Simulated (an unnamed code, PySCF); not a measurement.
Complex: NH3 (SMILES N) (first 4 atoms) with C2H4 (SMILES C=C); geometry from B3LYP-D3(BJ)/def2-TZVP, rigid monomers moved along the line of their centres of mass till N1···H10 is 2.26 Å.
(charge 0, multiplicity 1):
```xyz
10

N      0.12296    -0.08712    -0.16612
H      0.32890     0.70779    -0.76038
H      0.72357    -0.84903    -0.45979
H     -0.83350    -0.36547    -0.35436
C     -0.42580    -0.31957     3.89027
C      0.36840     0.41382     3.12284
H     -1.11667    -1.03891     3.46562
H     -0.42151    -0.23501     4.97082
H      1.05668     1.13095     3.55674
H      0.36150     0.32555     2.04155
```

Counterpoise-corrected where a basis set is named; no monomer relaxation. Rows marked so take none.

Cores are frozen in the correlated methods. CBS: X⁻³ extrapolation of the correlation energy, Hartree–Fock from the larger set. Rows in 6-31G*, STO-3G carry no dispersion term and start afresh at each structure (6-31G* with six Cartesian d functions).

Programs: unnamed code (Gaussian orbitals); PySCF for 6-31G* rows, STO-3G rows.

Give the interaction energy at the level HF/STO-3G (no counterpoise).

-5 kJ/mol

The unnamed code is a first-principles code.
